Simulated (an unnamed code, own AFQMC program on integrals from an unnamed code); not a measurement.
Two steps: the unnamed code writes the Fock matrix and Cholesky factors of the valence space, and afqmc projects on them the lowest state that overlaps trial and start.

```yaml
crystal:
  periodic: [false, false, false]
  atoms:
    - {symbol: C, position_ang: [-1.311963, -0.612418, 0.037149]}
    - {symbol: C, position_ang: [0.005366, 0.069165, 0.396264]}
    - {symbol: C, position_ang: [1.194653, -0.890025, 0.373349]}
    - {symbol: Ga, position_ang: [0.350234, 1.694141, -0.677738]}
    - {symbol: Cl, position_ang: [-1.402542, 2.724908, -1.439891]}
    - {symbol: H, position_ang: [-2.160714, 0.087236, 0.061140]}
    - {symbol: H, position_ang: [-1.279882, -1.049148, -0.974638]}
    - {symbol: H, position_ang: [-1.532619, -1.437051, 0.737241]}
    - {symbol: H, position_ang: [-0.086374, 0.477848, 1.422602]}
    - {symbol: H, position_ang: [2.137057, -0.401669, 0.668464]}
    - {symbol: H, position_ang: [1.349921, -1.323740, -0.628580]}
    - {symbol: H, position_ang: [1.033934, -1.735715, 1.064682]}
    - {symbol: H, position_ang: [1.702939, 2.396467, -1.040045]}
basis:
  gaussian: {orbitals: def2-SVP}
total_charge: 1
magnetization: {spin_polarized: true, initial_magnetization: 1}
correlation: {method: ccsd_t, electrons: outside_noble_gas, hamiltonian_folder: ham}
```

```sh
$ dft run in.yaml --threads 1 --pin off --events-out ev --progress --plain --max-ram 16896MiB --backend cuda --devices 0, --max-vram 18GiB
```

afqmc runs on the folder ham with

```
--method phaseless --trial cisd --walkers 700 --populations 10 --least-time 60 --time-step 0.005 --steps-per-block 50 --equilibration-blocks 28 --max-blocks 4000 --target-error 0.00032 --factor-cut 1e-05 --start spin_pure --seed 176 --release-times 0.21,0.42,0.63,0.9 --release-step 0.03 --release-every 5 --taylor-order 6
```

Times are imaginary, in 1/Eh. The walk had a cap of 239 s. With eight or more populations the least sampling time is a fifth of least-time, and the error comes from their spread. Filled inner d shells are frozen with the cores.

Output of the walk:

```
orbitals 110  electrons 15 14  factors 979 of 1338
reference energy -2500.25380439 Eh
CCSD correlation -0.67735869 Eh in 17 cycles, weight of the determinant in the CISD state 0.7565
energy of the start -2500.929346 Eh
 block  time / (1/Eh)  mean weight  energy / Eh
     1     0.250  0.9993  -2500.900337
     2     0.500  0.9999  -2500.911882
     3     0.750  1.0007  -2500.928258
     4     1.000  0.9990  -2500.936379
     5     1.250  1.0008  -2500.942255
     7     1.750  1.0003  -2500.945887
     9     2.250  0.9995  -2500.951752
    11     2.750  0.9991  -2500.950878
    15     3.750  0.9994  -2500.953173
    19     4.750  0.9999  -2500.950061
    23     5.750  1.0008  -2500.952181
    27     6.750  0.9989  -2500.951281
    29     7.250  1.0006  -2500.947433
    31     7.750  1.0002  -2500.957214
    35     8.750  1.0009  -2500.953893
    39     9.750  1.0004  -2500.949919
    43    10.750  1.0014  -2500.952513
    47    11.750  1.0003  -2500.960398
    51    12.750  1.0004  -2500.955730
    55    13.750  0.9999  -2500.956888
    59    14.750  0.9998  -2500.954170
    63    15.750  1.0001  -2500.955302
    67    16.750  0.9992  -2500.950020
    71    17.750  1.0005  -2500.963334
    75    18.750  0.9999  -2500.959498
    79    19.750  1.0003  -2500.957369
    83    20.750  0.9997  -2500.959510
    85    21.250  1.0001  -2500.964907
    87    21.750  0.9991  -2500.956914
    91    22.750  0.9997  -2500.955002
    93    23.250  1.0000  -2500.953836
error from the spread of 10 populations
released: time / (1/Eh)  energy / Eh  error  mean overlap
  0.21  -2500.956582  0.001024  0.9919
  0.42  -2500.955607  0.001577  1.0078
  0.63  -2500.957518  0.001699  0.9777
  0.90  -2500.958344  0.001194  0.9669
energy -2500.956023 +/- 0.000611 Eh
(rows thinned)
```

The run passed its tests (sampling time, drift between the halves within three errors, error under three times the target), which doesn't prove that it has relaxed, ending at its cap on processor time. The second half of the sampling lies below the first by 2.8 errors of their difference, so the energy may still be moving and its error bar be too small.

Against this walk (error 16.6 meV) on the same determinant: CCSD(T) 112.6 meV higher. The error is statistical and leaves out the bias of the constraint. None of these is a sure reference here. Released to 0.90 1/Eh the energy moves by -63 ± 37 meV (both errors), within twice the noise.

Cautions: constraint bias not in the error; error above the target (16.6 against 8.7 meV); no relativity below Rb; no spin-orbit coupling; inner d shell frozen.

The walk took 4.1 min on 1 × NVIDIA H100 80GB HBM3 with 2 threads of AMD EPYC 7R13 Processor (Zen 3) (shared host) (the card was shared). The log's last line is the phaseless energy.
